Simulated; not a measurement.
in.yaml

```yaml
crystal:
  periodic: [false, false, false]
  atoms:
    - {symbol: Cl, position_ang: [0.000000, 0.000000, -1.281333]}
    - {symbol: H, position_ang: [0.000000, 0.000000, 0.113667]}
    - {symbol: F, position_ang: [0.000000, 0.000000, 1.167667]}
basis:
  gaussian: {orbitals: STO-3G}
magnetization: {spin_polarized: false, initial_magnetization: 1}
correlation: {active_space: {window: {electrons: 3, orbitals: 3}, states: [{multiplicity: 2, weights: [1, 1]}], root: 2}}
```

```sh
$ dft run in.yaml --threads 1 --pin off --events-out ev --progress --plain --max-ram 2393MiB
```

(1) One thing in this input was set wrong on purpose, beside settings that are merely unusual. What is the gravest fault, and what does the program do?

Results:

(1) Root beyond the states. How the run ends: refused.
```
Error: the active space averages no state 2, counted from zero
```

Run time: the run behind this (3 atoms in its input) lasted 0.03 s of wall time on one thread of Arm Neoverse V1. The host was shared, so the time is rough. The program was a development build.
